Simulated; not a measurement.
The structure below was handed to an optimiser as a first guess. Hydrogen peroxide (intended: SMILES OO), torsions set: H3-O1-O2-H4 = 120 deg.

```xyz
4

O     -0.5690    -0.2241     0.4326
O      0.6931    -0.1798    -0.2210
H     -1.1820    -0.2512    -0.3137
H      1.0579     0.6552     0.1021
```
Charge 0, spin multiplicity 1.

Q: Describe the outcome of relaxing it with frozen-core CCSD(T)/def2-TZVP, restricted as run.

A: After 6 energy evaluations the energy has fallen by 0.52 kcal/mol and the intended bonds are there. The end point (C2): minimum. The set torsions now read 116°.

Final geometry:
Distances (Å): O1–O2 1.458, O1–H3 0.969, O2–H4 0.969; angles (°): O2–O1–H3 99.7, O1–O2–H4 99.7.

Bonds are judged by distance (1.2 times the sum of covalent radii, 1.32 for bridging hydrogen, 1.5 where pieces are held stiffly; atoms across a flat four-ring of two O, N, S or halogen bridges, and doubly bridged s-block atoms, are not joined).
